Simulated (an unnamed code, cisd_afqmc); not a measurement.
Species: LiF, charge 0, singlet. LiF (SMILES [Li][F]).
B3LYP-D3(BJ)/def2-TZVP minimum from the unnamed code:
```
Li
F 1 1.5615
```
Charge 0, spin multiplicity 1.

Atomisation energy term by term, kcal/mol (programs: unnamed code, cisd_afqmc). UHF or UKS for unpaired electrons; spin-orbit terms are left out. Correlated methods leave the cores frozen. No relativity. AFQMC/CISD: phaseless, guided by CISD from CCSD amplitudes; bars are statistical, one sigma. Outlying blocks are dropped, and bars are widened where a walk drifts. Over all cases where full CI ran beside it in this data, AFQMC minus full CI had a median of +0.1 mEh and passed +0.4 mEh in a tenth of the cases. CBS(X,Y): correlation extrapolated as X^-3, Hartree-Fock from the larger set. A bracket is a step between two methods taken in the basis named. Full CI freezes restricted core orbitals, also for open shells; the composite that ends in it estimates full CI at the basis-set limit. For partners of very few electrons the exact lower level stands in for a higher one.

| term | basis | kcal/mol |
|---|---|---|
| Hartree-Fock | def2-QZVPP | 89.82 |
| CCSD correlation | CBS(def2-TZVPP,def2-QZVPP) | 44.73 |
| (T) | CBS(def2-TZVPP,def2-QZVPP) | 3.29 |
| CCSDT(Q) - CCSD(T) | def2-QZVPP | -0.01 |
| FCI - CCSDT(Q) | def2-SVP | -0.02 |
| minus zero-point energy | B3LYP-D3(BJ)/def2-TZVP, harmonic | -1.32 |
| sum: D0 |  | 136.5 |

The step beyond CCSD(T) by other levels: FCI in def2-SVP 0.27; CCSDTQ in def2-SVP 0.25; AFQMC/CISD in def2-SVP 0.20 ± 0.24; CCSDT(Q) in def2-SVP 0.29; CCSDTQ in def2-TZVPP 0.01; AFQMC/CISD in def2-TZVPP -0.00 ± 0.22; CCSDT(Q) in def2-TZVPP 0.04; AFQMC/CISD in def2-QZVPP -0.08 ± 0.28 kcal/mol.
